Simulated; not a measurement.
# Nudged elastic band run: BClFH3

The input (input.yaml):

```yaml
crystal:
  periodic: [false, false, false]
  atoms:
    - { symbol: B, position_ang: [-0.006794, 0.298748, -0.051137] }
    - { symbol: F, position_ang: [-0.009905, 0.59019, 1.24534] }
    - { symbol: H, position_ang: [1.05985, 0.248766, -0.60988] }
    - { symbol: H, position_ang: [-1.073344, 0.179235, -0.599406] }
    - { symbol: Cl, position_ang: [0.092961, -2.589751, 0.88689] }
    - { symbol: H, position_ang: [0.074531, -1.841889, 1.939794] }
basis:
  gaussian: { orbitals: def2-SVP }
hamiltonian:
  xc: b3lyp
  dispersion: d4
neb:
  order_check: false
  images: 5
  f_tol: 0.05
  max_iterations: 60
  final_atoms:
    - { symbol: B, position_ang: [0.01609303, -0.42303865, -0.22637541] }
    - { symbol: F, position_ang: [0.0086653, 0.12326157, 1.80939137] }
    - { symbol: H, position_ang: [1.0567257, 0.1068246, -0.49069114] }
    - { symbol: H, position_ang: [-1.05959967, 0.03755402, -0.47988839] }
    - { symbol: Cl, position_ang: [0.07562374, -2.18438249, 0.12646108] }
    - { symbol: H, position_ang: [0.03979089, -0.77492004, 2.07270348] }
  initial_path:
    images:
      - { positions_ang: [[-0.006794, 0.298748, -0.051137], [-0.009905, 0.59019, 1.24534], [1.05985, 0.248766, -0.60988], [-1.073344, 0.179235, -0.599406], [0.092961, -2.589751, 0.88689], [0.074531, -1.841889, 1.939794]] }
      - { positions_ang: [[-0.00513787, 0.20179345, -0.0310981], [-0.00663431, 0.38655877, 1.3898047], [1.04925103, 0.17275951, -0.60223876], [-1.05987565, 0.12462108, -0.59457376], [0.09346203, -2.41017853, 0.80953635], [0.06623376, -1.59025528, 1.84017056]] }
      - { positions_ang: [[-0.00348173, 0.10483889, -0.01105919], [-0.00336363, 0.18292755, 1.5342694], [1.03865206, 0.09675302, -0.59459751], [-1.04640729, 0.07000717, -0.58974152], [0.09396307, -2.23060606, 0.7321827], [0.05793652, -1.33862157, 1.74054712]] }
      - { positions_ang: [[-0.0018256, 0.00788434, 0.00897971], [-9.294e-05, -0.02070368, 1.6787341], [1.02805309, 0.02074653, -0.58695627], [-1.03293894, 0.01539325, -0.58490929], [0.0944641, -2.05103359, 0.65482906], [0.04963929, -1.08698785, 1.64092368]] }
      - { positions_ang: [[0.00414728, -0.13575666, -0.06947199], [0.00282647, 0.02728474, 1.72228653], [1.03761063, 0.04943922, -0.55486789], [-1.04182585, 0.02278017, -0.54990232], [0.08818398, -2.09548323, 0.4787064], [0.04635649, -0.98296525, 1.78485028]] }
      - { positions_ang: [[0.01012015, -0.27939765, -0.1479237], [0.00574589, 0.07527315, 1.76583895], [1.04716816, 0.07813191, -0.52277952], [-1.05071276, 0.0301671, -0.51489535], [0.08190386, -2.13993286, 0.30258374], [0.04307369, -0.87894265, 1.92877688]] }
      - { positions_ang: [[0.01609303, -0.42303865, -0.22637541], [0.0086653, 0.12326157, 1.80939137], [1.0567257, 0.1068246, -0.49069114], [-1.05959967, 0.03755402, -0.47988839], [0.07562374, -2.18438249, 0.12646108], [0.03979089, -0.77492004, 2.07270348]] }
```

Command:

```bash
$ dft run input.yaml --threads 1 --pin off --max-ram 2048MiB --backend cpu --events-out ev --progress --plain --runs-dir out
```

Output, in part (warnings, iteration lines, the closing report on the highest movable image, with atoms numbered from 0):

```
NEB end point (image 0): max|allowed force component| = 4.830e-3 eV/Å (the criterion of neb.relax_end_points is 1.000e-2)
NEB end point (image 6): max|allowed force component| = 9.582e-3 eV/Å (the criterion of neb.relax_end_points is 1.000e-2)
NEB iter   1: max|band force component| = 5.693e0 eV/Å  barrier→ = 2.1292 eV  barrier← = 1.5303 eV  Δτ_max = 0.1970 Å  (166 SCF iters)
NEB iter   2: max|band force component| = 2.781e0 eV/Å  barrier→ = 1.1432 eV  barrier← = 0.5443 eV  Δτ_max = 0.1379 Å  (149 SCF iters)
NEB iter   3: max|band force component| = 1.419e0 eV/Å  barrier→ = 1.0049 eV  barrier← = 0.4059 eV  Δτ_max = 0.0882 Å  (136 SCF iters)
NEB iter   4: max|band force component| = 1.047e0 eV/Å  barrier→ = 0.9311 eV  barrier← = 0.3322 eV  Δτ_max = 0.0959 Å  (141 SCF iters)
NEB iter   5: max|band force component| = 6.841e-1 eV/Å  barrier→ = 0.9017 eV  barrier← = 0.3027 eV  Δτ_max = 0.0421 Å  (143 SCF iters)
NEB iter   6: max|band force component| = 4.816e-1 eV/Å  barrier→ = 0.8935 eV  barrier← = 0.2946 eV  CI = image 4  Δτ_max = 0.0677 Å  (147 SCF iters)
NEB iter   7: max|band force component| = 4.482e-1 eV/Å  barrier→ = 0.9280 eV  barrier← = 0.3291 eV  CI = image 4  Δτ_max = 0.0200 Å  (138 SCF iters)
NEB iter   8: max|band force component| = 1.106e-1 eV/Å  barrier→ = 0.9209 eV  barrier← = 0.3219 eV  CI = image 4  Δτ_max = 0.0106 Å  (128 SCF iters)
NEB iter   9: max|band force component| = 4.437e-2 eV/Å  barrier→ = 0.9197 eV  barrier← = 0.3207 eV  CI = image 4  Δτ_max = 0.0000 Å  (240 SCF iters)
Total energy: -15958.87605064 eV, -586.4778775465 hartree
Atom 0 at     0.011531    -0.188191     0.029426 Å, force    -0.008114     0.041266    -0.022500 eV/Å
Atom 1 at     0.007222     0.130100     1.543214 Å, force     0.000421     0.002665    -0.037622 eV/Å
Atom 2 at     1.060358     0.111094    -0.466313 Å, force    -0.014261    -0.010377     0.021707 eV/Å
Atom 3 at    -1.059454     0.043298    -0.455096 Å, force     0.017183    -0.008887     0.013762 eV/Å
Atom 4 at     0.075963    -2.165789     0.541520 Å, force    -0.001571    -0.010602    -0.008137 eV/Å
Atom 5 at     0.041679    -1.045214     1.618850 Å, force     0.006341    -0.014065     0.032789 eV/Å
Dipole moment:     0.002192    -0.060062     0.163458 e Å
```

It converged. A vibrational analysis at the climbing image gives one clearly imaginary mode, 886i cm⁻¹: a first-order saddle point. The orbitals stay closed-shell, which can raise the energy where a bond breaks towards radicals; this wasn't checked here.

Final band (atoms are numbered from 1 in the order of the input):

```
image  path coordinate (Å)  energy (eV)  B1–F2 (Å)  Cl5–H6 (Å)  B1–Cl5 (Å)
    0                 0.00         0.00       1.33        1.29        3.04
    1                 0.34         0.02       1.34        1.29        2.86
    2                 0.68         0.15       1.35        1.30        2.58
    3                 1.03         0.53       1.41        1.35        2.27
    4                 1.37         0.92       1.55        1.55        2.04
    5                 1.78         0.67       1.79        1.98        1.87
    6                 2.19         0.60       2.11        2.40        1.80
```

Time of the run: 62 s on 1 thread of Arm Neoverse V2, with other jobs on the host, peak memory 0.11 GiB.
